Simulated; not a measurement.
Reactions of `OCCCF`.

Gas-phase electronic energies from the program, PBE0-D4/def2-TZVP geometries. CCSD(T)/CBS is the MP2 limit (def2-TZVPP, def2-QZVPP) plus CCSD(T) − MP2 in def2-TZVPP, frozen cores. This one scheme is used for every species, atoms too. DFT in def2-TZVPP. No spin–orbit coupling; open shells (•) take unrestricted orbitals. Spin–orbit coupling would lower the free atoms: a little for C, F, O. One conformer a species, not always the lowest.

```json
{"reaction": "`OCCCF` → 3 C• + F• + 7 H• + O•", "MP2/CBS(def2) (kJ/mol)": "4735", "PBE-D4 (kJ/mol)": "4761", "CCSD(T)/CBS(def2) (kJ/mol)": "4657"}
{"reaction": "`OCCCF` → `CC(O)CF`", "MP2/CBS(def2) (kJ/mol)": "-20", "PBE-D4 (kJ/mol)": "-19", "CCSD(T)/CBS(def2) (kJ/mol)": "-20"}
{"reaction": "`OCCCF` + H–F → `FCCCF` + H₂O", "MP2/CBS(def2) (kJ/mol)": "-4", "PBE-D4 (kJ/mol)": "-11", "CCSD(T)/CBS(def2) (kJ/mol)": "-7"}
{"reaction": "`OCCCF` + H₂ → `CCCO` + H–F", "MP2/CBS(def2) (kJ/mol)": "-109", "PBE-D4 (kJ/mol)": "-92", "CCSD(T)/CBS(def2) (kJ/mol)": "-103"}
{"reaction": "`OCCCF` → `CC(C)(O)F`", "MP2/CBS(def2) (kJ/mol)": "-76", "PBE-D4 (kJ/mol)": "-73", "CCSD(T)/CBS(def2) (kJ/mol)": "-74"}
{"reaction": "`OCCCF` → `[CH2]CCF`• + `[OH]`•", "MP2/CBS(def2) (kJ/mol)": "451", "PBE-D4 (kJ/mol)": "421", "CCSD(T)/CBS(def2) (kJ/mol)": "420"}
{"reaction": "`OCCCF` + NH₃ → `NCCCF` + H₂O", "MP2/CBS(def2) (kJ/mol)": "-13", "PBE-D4 (kJ/mol)": "-6", "CCSD(T)/CBS(def2) (kJ/mol)": "-10"}
```

Largest T1 diagnostic: 0.011, for `[CH2]CCF`•.

Wall-clock times of runs on species here (2 to 13 atoms): CCSD(T)/def2-QZVPP single point (5 runs), 0.15 to 10 s each on 2 threads; PBE0-D4/def2-TZVP vibrational analysis (11 runs), 0.15 s to 2.4 min each on 2 to 4 threads. They ran on various AMD EPYC, Arm Neoverse and Intel Xeon processors (where recorded). Some hosts were shared, so the times are rough. The program was a development build.
